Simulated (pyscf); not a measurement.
Elementary routes open to acetaldehyde (H₃C–CH=O) + O atom (O) [triplet] in the gas phase (triplet surface):
A. •H₂C–CH=O + hydroxyl (OH•) (C–H broken; H–O formed)
B. methoxy (H₃C–O•) + formyl (•HC=O) (C–C broken; C–O formed)

Single points on ωB97X-D3(BJ)/def2-SVP structures (PySCF, gas phase).

Task: Rank the routes by free-energy barrier at 298 K, lowest first, for ωB97M-D3(BJ)/def2-TZVP energies (ideal gas, 1 atm, RRHO with modes under 100 cm⁻¹ raised to 100, one conformer, R ln 2 for chiral ones without a mode under 150 cm⁻¹).

Result: A (0.59 eV), B (1.91 eV)

Route A is the fastest of these, ahead of the next by 1.32 eV. The most stable products are those of B (ΔG = -0.43 eV), whose barrier is 1.32 eV higher: the kinetic and the thermodynamic product differ. At 1200 K A is still the fastest. Only these routes are compared; each barrier is that of the saddle found, and lower ones may exist. Left out: orbital degeneracy and the spin-orbit lowering of OH, O. The orbital near-degeneracy of the XH₃O or XH₃S radical is left out.
